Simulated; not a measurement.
## Cr₃As: from a trial structure to a relaxed crystal

All numbers below come from an electronic-structure code, DFT PBE, scalar-relativistic, plane waves, PAW.

Cr₃As was placed on the Ni3Sn (D0_19) structure type (P6_3/mmc, No. 194), with As in place of Sn, Cr in place of Ni, at a guessed volume.

Input of the last, converged step (default PAW datasets):

```yaml
crystal:
  lattice:
    - [5.0634166492, 0.0, 0.0]
    - [-2.5317083246, 4.3850474481, 0.0]
    - [0.0, 0.0, 4.3778622567]
  atoms:
    - { symbol: Cr, position: [0.8353633473, 0.6707266946, 0.25] }
    - { symbol: Cr, position: [0.1646366527, 0.8353633473, 0.75] }
    - { symbol: Cr, position: [0.3292733054, 0.1646366527, 0.25] }
    - { symbol: Cr, position: [0.1646366527, 0.3292733054, 0.75] }
    - { symbol: Cr, position: [0.8353633473, 0.1646366527, 0.25] }
    - { symbol: Cr, position: [0.6707266946, 0.8353633473, 0.75] }
    - { symbol: As, position: [0.3333333333, 0.6666666667, 0.25] }
    - { symbol: As, position: [0.6666666667, 0.3333333333, 0.75] }
basis:
  ecutwfc: 420
kpoints:
  mp_grid: { grid: [12, 12, 8] }
hamiltonian:
  xc: pbe
scf:
  occupations: { method: gaussian, width: 0.1 }
output:
  forces: true
  stress: true
  eigenvalues: true
  write_density: true
  write_potential: true
  elf: true
  volumetric_format: npy
relax:
  adjacent_minimum: "off"
  f_tol: 0.01
  max_steps: 80
  cell: { stress_tol: 0.05 }
```

Launched as:

```bash
dft run input.yaml --threads 1 --pin off --max-ram 2560MiB --backend cpu --events-out ev --progress --plain --runs-dir out
```

It took 3.3 min on 1 thread of Arm Neoverse V2, on a shared host, peak memory 0.72 GiB.

The program printed at the end:

```
SCF converged after 8 iterations
Free energy (F): -29977.949236 eV
Harris-Foulkes:  -29977.949236 eV  (|F-HF|=0.00e0)
Internal energy: -29977.917506 eV  (E = F + TS)
E sigma→0 (E₀):  -29977.933371 eV
Entropy (-TS):   -0.031730 eV (-3.966 meV/atom)
Fermi energy:    19.486234 eV
--- Per-component energies (eV) ---
  E_band       = -1091.627417
  E_kinetic    = 2283.931888
  E_local      = -9439.651595  (includes V_loc(G=0)·N_el)
  E_nonlocal   = -857.005243
  E_hartree    = 4574.736197
  E_xc         = -1001.939401
  E_vxc        = -1235.505866  (∫ρ·V_xc dr)
  E_paw        = -10852.605764  (= ΣΔE_a)
  E_vpaw       = -992.871197  (= ΣTr[D̂ρ^β])
  E_aug_tail   = 0.002203  (compensation charges beyond the density's cutoff)
  E_ewald      = -14685.385791
  E_smearing   = -0.031730  (= −TS)
  E_closure    = 0.000000  (closes the sum)
  Σ components = -29977.949236   (vs F -29977.949236, Δ=0.00e0)
--- Forces (eV/Å), atoms counted from 1 ---
  atom   1  Cr     0.00000000    -0.00612715     0.00000000
  atom   2  Cr     0.00530627    -0.00306358     0.00000000
  atom   3  Cr     0.00530627     0.00306358     0.00000000
  atom   4  Cr     0.00000000     0.00612715     0.00000000
  atom   5  Cr    -0.00530627     0.00306358     0.00000000
  atom   6  Cr    -0.00530627    -0.00306358     0.00000000
  atom   7  As     0.00000000     0.00000000     0.00000000
  atom   8  As     0.00000000     0.00000000     0.00000000
  max |Σ_I F_I| component: 1.01e-17 eV/Å
--- Stress (GPa, compression-positive) ---
       -0.045794       0.000000       0.000000
        0.000000      -0.045794       0.000000
        0.000000       0.000000      -0.033263
  P = ⅓ Tr σ = -0.0416 GPa (-0.416 kbar)
--- Relaxed structure (3 steps of the walk, 3 accepted, 1 SCFs on fresh bases) ---
  F+E_penalty+E_count = -29977.94923568 eV   max|allowed force component| = 6.127e-3 eV/Å   (the final SCF, on the basis selected at the relaxed cell)
  cell:  # Å, volume = 97.3642 Å³
    - [5.067169, 0.0, 0.0]
    - [-2.533585, 4.388297, 0.0]
    - [0.0, 0.0, 4.378626]
  atoms:
    - { symbol: Cr, position: [0.835090, 0.670181, 0.250000] }
    - { symbol: Cr, position: [0.164910, 0.835090, 0.750000] }
    - { symbol: Cr, position: [0.329819, 0.164910, 0.250000] }
    - { symbol: Cr, position: [0.164910, 0.329819, 0.750000] }
    - { symbol: Cr, position: [0.835090, 0.164910, 0.250000] }
    - { symbol: Cr, position: [0.670181, 0.835090, 0.750000] }
    - { symbol: As, position: [0.333333, 0.666667, 0.250000] }
    - { symbol: As, position: [0.666667, 0.333333, 0.750000] }
```

Absolute energies hang on the potentials; compare differences alone.

The result has space group P6_3/mmc (No. 194). Around Cr lie 8 Cr at 2.51–2.62 Å and 4 As at 2.53–2.64 Å; around As lie 12 Cr at 2.53–2.64 Å.

Against the elements it lies at 0.10 eV/atom. Energies over the elements count from the elements' standard structures at the same level, with no empirical corrections.

For metals, differences of a few meV/atom aren't resolved.

Symmetry constrained the relaxation, so the result can be a saddle point.